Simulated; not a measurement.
We consider K3Sb (P6₃/mmc, No. 194), described by r²SCAN-D4 (plane waves, PAW).

Numerical settings: plane-wave cutoff 500 eV, 12×12×4 k mesh (along the axes of the cell as run), gaussian smearing 0.02 eV, scalar-relativistic PAW data made under PBE.

Cell (relaxed at this level):

Space group P6₃/mmc (No. 194); a = b = 6.0528 Å, c = 10.7225 Å, α = β = 90.00°, γ = 120.00°

```csv
atom,site,symmetry,x,y,z
Sb,2c,-6m2,0.3333,0.6667,0.2500
K,2b,-6m2,0.0000,0.0000,0.2500
K,4f,3m.,0.6667,0.3333,0.0829
```

Question: Give the computed band gap.

Answer: 
* **band gap**: 0.82 eV (on the SCF k mesh)

Spin–orbit coupling is not included; with these elements it can move the gap by several tenths of an eV or more.

It cost very roughly 7 core-minutes of CPU time.

The program is an electronic-structure code.
